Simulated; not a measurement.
**Cost against result**

Saddle point of C3H9N, singlet (C₃H₉N (CC(C)N) → C₃H₆ (C=CC) + NH₃; bonds formed: N1–H8; bonds broken: N1–C2, C5–H8), PBE0-D4/def2-TZVP structure:

N1  (-0.344, -1.240, 0.579)
C2  (-0.357, 0.259, 0.067)
C3  (0.140, 0.246, -1.362)
H4  (-1.415, 0.548, 0.106)
C5  (0.567, 0.870, 1.050)
H6  (0.076, 1.388, 1.874)
H7  (1.344, 1.488, 0.603)
H8  (0.545, -0.921, 1.173)
H9  (-0.263, -1.981, -0.120)
H10  (-1.125, -1.440, 1.200)
H11  (0.095, 1.260, -1.761)
H12  (1.186, -0.074, -1.390)
H13  (-0.448, -0.402, -2.017)
(Å)

Barriers are electronic and count from the start structure reached by relaxing down the imaginary mode.

Basis: as named in each row; cores frozen in the correlated methods. B3LYP uses VWN-RPA correlation. Extrapolation: Hartree–Fock as exp(−7.88 √X), correlation as X^−2.97.

Times are rough, for one single point on 4 threads of a shared host (Arm Neoverse V2).

The estimate by CCSD(T) at an estimated basis limit (MP2 extrapolated from triple and quadruple zeta, plus CCSD(T) − MP2 in triple zeta) is 306.3 kJ/mol.

```
      method       basis  time (s)  barrier (kJ/mol)  method less estimate
          HF      STO-3G   under 1             523.2                 216.9
      PBE-D4      STO-3G   under 1             377.4                  71.1
       SPW92    def2-SVP   under 1             267.6                 -38.7
    B3LYP-D4       6-31G   under 1             299.3                  -7.0
      PBE-D4    def2-SVP   under 1             281.7                 -24.6
     PBE0-D4    def2-SVP   under 1             303.7                  -2.6
       SPW92  def2-TZVPP   under 1             262.9                 -43.4
      PBE-D4  def2-TZVPP         2             275.7                 -30.7
     BLYP-D4  def2-TZVPP         2             281.0                 -25.4
    B3LYP-D4  def2-TZVPP         2             298.3                  -8.0
     PBE0-D4  def2-TZVPP         2             296.9                  -9.4
    BHLYP-D4  def2-TZVPP         2             321.5                  15.2
CAM-B3LYP-D4  def2-TZVPP         2             307.4                   1.1
     wB97M-V    def2-SVP         3             307.0                   0.7
   r2SCAN-D4  def2-TZVPP         3             293.7                 -12.6
     CCSD(T)    def2-SVP         3             324.9                  18.6
  r2SCAN0-D4  def2-TZVPP         3             306.8                   0.4
      B2PLYP  def2-TZVPP         4             303.3                  -3.0
    PBE-QIDH  def2-TZVPP         4             309.8                   3.5
  RPA on PBE  def2-TZVPP         4             307.4                   1.1
     wB97X-V  def2-TZVPP         5             312.0                   5.7
     wB97M-V  def2-TZVPP         6             302.3                  -4.0
      B97M-V  def2-TZVPP         6             303.8                  -2.5
         MP2  def2-QZVPP        17             303.4                  -2.9
     CCSD(T)  def2-TZVPP        89             307.5                   1.2
```

All methods are single points on the PBE0-D4 structures.

The T1 diagnostic stays at or below 0.013.
